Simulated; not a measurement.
# One shape, several levels: NO+ (nitrosonium)

Aim: a comparison of 5 runs (UHF/STO-3G, UPBE/STO-3G, UPBE0/STO-3G, wB97M-V/STO-3G, RPA@PBE/STO-3G) of NO+ (nitrosonium). 

The calculation is run with an electronic-structure code.

13 further runs of the same task are left out: 12 that didn't finish, 1 set aside as unsound or not needed.

### 1 The structure to begin with

NO+ has 2 atoms, charge +1, and is taken as a singlet. As SMILES, `N#[O+]`. The O2–N1 distance was set to 1.329 Å, away from the relaxed value.

Bond lengths: N1–O2 1.329 Å.

### 2 The energy at UHF/STO-3G (run 1)

Input file input.yaml:

```yaml
basis:
  gaussian: {orbitals: STO-3G}
crystal:
  periodic: [false, false, false]
  atoms:
    - {symbol: "N", position_ang: [0.000000, 0.000000, -0.265780]}
    - {symbol: O, position_ang: [0.000000, 0.000000, 1.063220]}
total_charge: 1
magnetization: {spin_polarized: true, initial_magnetization: 0}
hamiltonian: {xc: hf}
accuracy: high
```

On the command line:

```sh
dft run input.yaml --threads 1 --pin off --max-ram 2610MiB --events-out events.jsonl --progress --plain --runs-dir runs
```

The log of the run:

```text
Warning: RAYON_NUM_THREADS=1 ignored (pool sized by the plan → 1); use --threads N
Functional definition: HF
  name "HF"
  exchange = exact_x
  correlation = 0
149 factors; integrals over basis functions are off by at most 4.2e-8 eV
mean field evaluation 1: about -3453.5477 eV, gradient 3.3e1 eV
mean field evaluation 2: about -3453.5628 eV, gradient 3.3e1 eV
mean field evaluation 4: about -3459.1905 eV, gradient 1.1e0 eV
mean field evaluation 8: about -3459.1940 eV, gradient 5.5e-2 eV
mean field evaluation 16: about -3459.1940 eV, gradient 3.4e-6 eV
mean field evaluation 32: about -3461.9032 eV, gradient 6.5e-4 eV
mean field evaluation 64: about -3457.5928 eV, gradient 1.8e1 eV
mean field -3461.90320406 eV, -127.2225961869 hartree, gradient 3.2e-8 eV, S^2 1.430397; 5 other end points of the search recorded, 0 dependent functions left out
reference -3461.90320406 eV, -127.2225961869 hartree; 7, 7 occupied and 3, 3 virtual orbitals, 149 factors
Total energy: -3461.90320406 eV, -127.2225961869 hartree
```

Run time: 0.1 s. Hardware: 1 thread of Arm Neoverse V1, shared host.

### 3 A single-point energy at UPBE/STO-3G (run 2)

Input file run.yaml:

```yaml
crystal:
  periodic: [false, false, false]
  atoms:
    - {symbol: "N", position_ang: [0.000000, 0.000000, -0.265780]}
    - {symbol: O, position_ang: [0.000000, 0.000000, 1.063220]}
basis:
  gaussian:
    orbitals: STO-3G
total_charge: 1
magnetization:
  spin_polarized: true
  initial_magnetization: 0
hamiltonian:
  xc: pbe
accuracy: high
```

On the command line:

```sh
dft run run.yaml --threads 1 --pin off --max-ram 2610MiB --events-out events.jsonl --progress --plain --runs-dir runs
```

The log of the run:

```text
Warning: RAYON_NUM_THREADS=1 ignored (pool sized by the plan → 1); use --threads N
Functional definition: PBE
  name "PBE"
  parameter kappa = 0.804
  parameter beta = 0.06672455060314922
  exchange = pbe_x(kappa = kappa, mu = beta*pi^2/3)
  correlation = pbe_c(beta = beta)
149 factors; integrals over basis functions are off by at most 4.2e-8 eV
mean field evaluation 1: about -3470.2393 eV, gradient 2.9e1 eV
mean field evaluation 2: about -3387.0309 eV, gradient 1.0e2 eV
mean field evaluation 4: about -3465.3901 eV, gradient 4.2e1 eV
mean field evaluation 8: about -3474.1638 eV, gradient 2.1e-4 eV
mean field evaluation 16: about -3474.1259 eV, gradient 1.2e0 eV
mean field -3474.16380344 eV, -127.6731649037 hartree, gradient 2.6e-8 eV, S^2 0.000000; 1 other end points of the search recorded, 0 dependent functions left out
reference -3474.16380416 eV, -127.6731649301 hartree; 7, 7 occupied and 3, 3 virtual orbitals, 149 factors
Total energy: -3474.16380416 eV, -127.6731649301 hartree
```

It took 0.62 s on 1 thread of Arm Neoverse V1, shared host.

Runs 3 to 4 aren't shown in full; the table further down has their settings and results.

### 4 A single-point energy at RPA@PBE/STO-3G (run 5)

Input file run.yaml:

```yaml
crystal:
  periodic: [false, false, false]
  atoms:
    - {symbol: N, position_ang: [0.000000, 0.000000, -0.265780]}
    - {symbol: O, position_ang: [0.000000, 0.000000, 1.063220]}
basis:
  gaussian:
    orbitals: STO-3G
total_charge: 1
hamiltonian:
  xc: pbe
correlation:
  method: rpa
  frozen_orbitals: {"N": 1, O: 1}
accuracy: high
```

On the command line:

```sh
dft run run.yaml --threads 1 --pin off --max-ram 2610MiB --events-out events.jsonl --progress --plain --runs-dir runs
```

The log of the run:

```text
Warning: RAYON_NUM_THREADS=1 ignored (pool sized by the plan → 1); use --threads N
[... 6 set-up lines as earlier in the session ...]
149 factors; integrals over basis functions are off by at most 4.2e-8 eV
mean field evaluation 1: about -3470.2393 eV, gradient 4.1e1 eV
mean field evaluation 2: about -3470.1704 eV, gradient 4.1e1 eV
mean field evaluation 4: about -3464.5651 eV, gradient 6.2e1 eV
mean field evaluation 8: about -3474.1637 eV, gradient 1.1e-1 eV
mean field evaluation 16: about -3458.5090 eV, gradient 1.3e1 eV
mean field -3474.16380344 eV, -127.6731649037 hartree, gradient 1.0e-8 eV, S^2 0.000000; 0 other end points of the search recorded, 0 dependent functions left out
2 core orbitals not correlated: weight in the atoms' cores, before any rotation towards them, 1.000 or more for the frozen orbitals, at most 0.000 for the correlated occupied ones
reference -3458.93124013 eV, -127.1133785269 hartree; 5, 5 occupied and 3, 3 virtual orbitals, 149 factors
Total energy: -3468.44213311 eV, -127.4628973973 hartree
```

It took 0.48 s on 1 thread of Arm Neoverse V1, shared host.

### 5 All runs side by side

```
run           level  frozen core orbitals  energy (Eh)  wall time
  1      UHF/STO-3G                     –  -127.222596      0.1 s
  2     UPBE/STO-3G                     –  -127.673165     0.62 s
  3    UPBE0/STO-3G                     –  -127.651319      1.2 s
  4  wB97M-V/STO-3G                     –  -127.789181      4.2 s
  5  RPA@PBE/STO-3G                     2  -127.462897     0.48 s
```

### 6 Summary of results

| quantity | value |
| --- | --- |
| run 5: total energy | -127.46290 Eh |
| run 5: RPA correlation energy (valence) | -349.5 mEh |

In words: Totals of different functionals can't be ranked against each other. In runs 1, 2, 3, 4, 5 the basis is minimal, so the values are rough. Spin contamination of the reference: run 1 ⟨S²⟩ = 1.43, run 3 ⟨S²⟩ = 0.15. Where it is this large, the reference is a mixture of spin states, and values that rest on it are in doubt. All runs together took 6.6 s, the longest 4.2 s.
